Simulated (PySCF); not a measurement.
Electron attachment to propylthio radical

Molecule: propylthio radical, `CCC[S]` (C3H7S•, doublet). Numbering: `[CH3:1][CH2:2][CH2:3][S:4]`

Energies: ωB97X-D3(BJ)/ma-def2-TZVP (PySCF, density fitting, integration grid level 2) on PBE0-D3(BJ)/ma-def2-SVP structures. Thermal corrections: PBE0-D3(BJ)/ma-def2-SVP frequencies, unscaled, ideal gas at 298.15 K and 1 bar, quasi-RRHO entropy.

Frontier levels of the parent: HOMO -9.09 eV, LUMO -1.71 eV.

Reduction to the singlet anion:
* Vertical electron affinity (electronic): 1.86 eV
* Adiabatic electron affinity (with zero-point energy): 1.91 eV
* Adiabatic, electronic part: 1.90 eV
* Vertical gap at the product's structure: 1.96 eV
* Inner reorganisation energy (four-point): 103 meV
* Relaxation of product / of parent: 46 / 57 meV
* Largest changes of atomic charge: S4 -0.82
* Distances that move most (Å): C3–S4 1.794 → 1.822
* Potential in dichloromethane: 4.30 V absolute, -0.40 V against Fc+/Fc computed at 4.70 V (solvation -10 → -242 kJ/mol)

Vertical electron affinity to the triplet anion: -1.07 eV. The extra electron is not bound at this structure, the number hangs on the basis, and the ion was not relaxed.

Solvents are IEF-PCM continua (electrostatics only, gas-phase structures); absolute potentials refer to an electron at rest in vacuum. Fc+/Fc in dichloromethane, 4.70 V, is ωB97X-D3(BJ)/ma-def2-TZVP on PBE0-D3(BJ)/def2-SVP structures with GFN2-xTB thermal terms. Benchmark calculations put it near 5.0 V in acetonitrile and DMSO, so it is about 0.3 V low, and the value against it can read up to that much too high.

Measured values (NIST Chemistry WebBook, evaluated or the median of agreeing entries): adiabatic electron affinity 2.00 eV (computed 1.91, difference -0.09).

Hardware: 1 thread of Arm Neoverse V1, shared with other jobs. Command: `OMP_NUM_THREADS=1 python redox_run.py task.json out`. Structures, frequencies and single points: 9.5 min.
